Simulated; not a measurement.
## fcc Pd

These are PBE (plane waves, PAW) values and carry that method's errors.

Settings: plane-wave cutoff 500 eV, 14×20×1 k mesh (along the axes of the cell as run), Fermi–Dirac smearing 0.1 eV, scalar-relativistic PAW data made under PBE.

Cell: relaxed at this level.

| Property | Value |
|---|---|
| surface energy of the (110) face | 1.61 J/m² |
| work function of the (110) face | 4.82 eV |

The slab of 12 atoms is relaxed and unreconstructed.

The computed numbers hold no vibrational or temperature effects.
